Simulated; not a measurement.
Born–Oppenheimer molecular dynamics of BFH$_{4}$ (6 atoms, charge 0, multiplicity 1). It starts at the highest image of a converged band, a first-order saddle point between two minima.

Theory: RKS B3LYP-D4/def2-SVP.

```json
{"ensemble": "NVE (velocity Verlet)", "time step": "0.5 fs", "steps asked": "200", "starting velocities drawn for": "100 K", "seed": "5021"}
```

First frame:

```xyz
6
Properties=species:S:1:pos:R:3
B 0.011 -0.224 0.020
F 0.013 0.050 1.634
H 1.057 0.122 -0.456
H -1.058 0.064 -0.443
H 0.048 -1.518 0.278
H 0.040 -1.020 1.231
```

What does the run give?

All steps were run.

```yaml
steps_done: 200
time_covered: 100 fs
mean_temperature_over_the_second_half: 418 K
spread_of_the_potential_energy_over_the_second_half: 4.7 meV per atom
mean_potential_energy_of_the_second_half_above_the_start: -27.4 meV per atom
```

The conserved energy stayed within 0.057 meV per atom of its start (net change 0.011 meV per atom), so the integration is sound. The system heated up, since it started high on the potential surface and ran downhill. A run of 0.1 ps of so small a system gives no equilibrium averages. The orbitals stay closed-shell, which can raise the energy where a bond breaks towards radicals; this wasn't checked here.

What happens to the structure?

The step under study would form B1–H5, F2–H6 and break B1–F2, H5–H6. These pairs go: B1–H5 1.32 → 1.21 Å, F2–H6 1.14 → 0.93 Å, B1–F2 1.64 → 3.14 Å, H5–H6 1.08 → 3.63 Å. In the last frame they stand as after the step (other bonds may differ from the relaxed reactants and products). It ends as BH3 + FH. Pairs count as bonded within 1.25 times the sum of covalent radii (0.12 Å more for H–H). This is one draw of velocities; another would differ in detail.

How do temperature and energy run in time?


```
time (fs)  T (K)  potential energy less start (eV)  conserved less start (meV/atom)
      0.0    100                             0.000                             0.00
      5.0     48                             0.027                             0.02
     10.0     19                             0.042                             0.05
     15.0     61                             0.021                             0.05
     20.0    121                            -0.010                             0.04
     25.0    330                            -0.119                             0.02
     30.0    638                            -0.278                             0.00
     35.0    767                            -0.344                             0.02
     40.0    740                            -0.331                             0.04
     45.0    654                            -0.286                             0.03
     50.0    574                            -0.245                             0.01
     55.0    500                            -0.207                             0.02
     60.0    454                            -0.183                             0.04
     65.0    427                            -0.169                             0.05
     70.0    419                            -0.164                             0.04
     75.0    431                            -0.171                             0.01
     80.0    409                            -0.160                             0.01
     85.0    377                            -0.143                             0.03
     90.0    359                            -0.134                             0.05
     95.0    340                            -0.124                             0.04
    100.0    343                            -0.126                             0.01
```

The run took 4 min on 1 thread of Intel(R) Xeon(R) Platinum 8259CL CPU @ 2.50GHz (Skylake/Cascade Lake), with other jobs on the host, peak memory 0.11 GiB.
